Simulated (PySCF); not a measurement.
Calculated properties of `C[C@@]1(C#N)CO1`

Compound: C₄H₅NO.
Numbering: `[CH3:1][C@@:2]1([C:3]#[N:4])[CH2:5][O:6]1` (hydrogens: H7, H8, H9 on C1; H10, H11 on C5)

Some functional groups and rings: nitrile, ether and epoxide.

From PBE0-D3(BJ)/def2-SVP geometry optimisation, gas phase (PySCF):

- Point group: C1
- Rotational constants A, B, C: 6.054, 3.245, 2.486 GHz

CAM-B3LYP/def2-SVPD ground state, ΔSCF and vertical TDDFT (core frozen in the response) (PySCF):

* Dipole moment: 4.07 D
* HOMO energy: -10.33 eV
* LUMO energy: 1.01 eV
* HOMO–LUMO gap: 11.34 eV
* Lowest singlet excitation: 7.25 eV (171 nm, f = 0.010)
* Strongest line among the 10 lowest singlet transitions: S9 at 8.97 eV (138 nm, f = 0.090)
* Lowest triplet excitation (Tamm–Dancoff): 6.01 eV
* Static isotropic polarisability: 53.1 au
* Vertical ionisation energy: 11.27 eV
* Electronic spatial extent ⟨r²⟩ about the centre of nuclear charge: 527 bohr²

**KT2/pcSseg-2 ground state and GIAO shieldings, non-relativistic (PySCF)**

- 13C chemical shifts (computed TMS as zero) by class: 116.5 (C3), 55.6 (C5), 44.9 (C2), 23.1 (C1) ppm
- 1H chemical shifts (computed TMS as zero) by class: 2.97 (H10), 2.50 (H11), 1.45 (H7/H8/H9) ppm
- Isotropic shieldings of nuclei other than C and H, by class: -19 (N4), 265 (O6) ppm

**B3LYP/pcJ-1 indirect spin-spin coupling, non-relativistic, gas phase; spin–dipole term left out for some pairs (PySCF)**

- Largest of the computed one-bond spin–spin couplings (means over like bonds): 13C–1H +188.1 (C5–H10), 13C–1H +185.1 (C5–H11), 13C–1H +137.2 (C1–H7 and 2 like it), 13C–13C +89.8 (C2–C3), 13C–13C +51.4 (C1–C2), 13C–13C +30.3 (C2–C5), 17O–13C +29.4 (O6–C5), 17O–13C +27.8 (O6–C2) Hz

Monoisotopic mass (most abundant isotopes): 83.0371 u.

 The 10 singlets span 7.25 to 9.11 eV, and their oscillator strengths add up to 0.23. No computed singlet falls in the visible range (750 to 380 nm, 1.65 to 3.26 eV); S1 lies 3.99 eV above its blue end. The ΔSCF ionisation energy exceeds −ε(HOMO) by 0.94 eV with CAM-B3LYP. With B = h/(8π²I), that is 505.379 GHz u Å² over I, the principal moments of inertia are 83.5, 155.8 and 203.3 u Å² (most abundant isotopes); the inertial defect Ic − Ia − Ib is -36.0 u Å² (zero for a rigid planar frame, negative otherwise). The rotational constants make it an asymmetric top with κ = (2B − A − C)/(A − C) = -0.57, nearer the prolate limit (−1). In atomic units the dipole is 1.60 e·bohr (1 au = 2.5417 D).

Geometry: PBE0-D3(BJ)/def2-SVP; no solvent or vibrations. NMR classes are plain means over equivalent atoms (diastereotopic ones count apart unless rotation or inversion swaps them), as if these changed places fast; in this geometry the members of some classes differ.

Wall times with 11 atoms in the input: PBE0-D3(BJ)/def2-SVP geometry optimisation, 15 s; B3LYP/pcJ-1 indirect spin-spin coupling, 21 s; KT2/pcSseg-2 NMR shielding, 47 s; TDDFT CAM-B3LYP/def2-SVPD, 1.9 min. They ran on one thread (processor not recorded). This isn't a like-for-like benchmark.
